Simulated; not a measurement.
A run for the program: R-CAM-B3LYP/def2-TZVPP on H2, 2S+1 = 1, a spin state set in the input, which need not be the lowest, a point of a bond scan (R = 0.748 Å).

Input:
```yaml
crystal:
  periodic: [false, false, false]
  atoms:
    - {symbol: H, position_ang: [0.00000000, 0.00000000, 0.00000000]}
    - {symbol: H, position_ang: [0.00000000, 0.00000000, 0.74834200]}
basis:
  gaussian:
    orbitals: def2-TZVPP
    pivot_positions_ang: [[0.00000000, 0.00000000, 0.00000000], [0.00000000, 0.00000000, 0.74834200]]
hamiltonian:
  xc: {name: CAM-B3LYP}
output: {forces: true, orbitals: {seedname: ./end}}
```

Give the final energy of this run.

-1.1716 hartree.
